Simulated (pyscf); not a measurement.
## Routes from H₃C–Ga(F)–F + hydrogen chloride (HCl)

Candidate steps break at most two bonds and form at most two. Each was searched with GFN2-xTB (tblite) first. Optimised with ωB97X-D3(BJ)/def2-SVP in PySCF. Energies: ωB97M-D3(BJ)/def2-TZVP, kJ/mol, from the separated reactants, singlet surface; ΔG‡ with ideal gas, 1 atm, RRHO with modes under 100 cm⁻¹ raised to 100, one conformer, R ln 2 for chiral ones without a mode under 150 cm⁻¹.

```csv
products,type,ΔE‡,ΔE,ΔG‡ 298 K,ΔG‡ 900 K,ν‡ (cm⁻¹)
H₃C–Ga(F)–Cl + HF,four-centre exchange,-22.6,-25.9,19.3,109.1,351i
CH₄ + F–Ga(F)–Cl,four-centre exchange,67.5,-97.6,106.2,194.9,1219i
```

Row 1: On the reactant side the descent ends in an adduct with a Cl–Ga contact, 42.3 kJ/mol under the separated species and 9.4 kJ/mol under the saddle at ωB97X-D3(BJ)/def2-TZVP. On the product side the descent ends in an adduct with a F–Ga contact, 45.5 kJ/mol under the separated species and 46.6 kJ/mol under the saddle at ωB97X-D3(BJ)/def2-TZVP. Row 2: On the reactant side the descent ends in an adduct with a Cl–Ga contact (not fully relaxed), 42.3 kJ/mol under the separated species and 97.9 kJ/mol under the saddle at ωB97X-D3(BJ)/def2-TZVP. On the product side the descent ends in a complex, 24.3 kJ/mol under the separated species and 184.2 kJ/mol under the saddle at ωB97X-D3(BJ)/def2-TZVP. 

Plain bond fissions and candidates not yet searched are not listed, and one of them may be faster. Each barrier is that of the saddle found; lower ones may exist. Elements up to Kr have no core potential and no relativistic terms here.
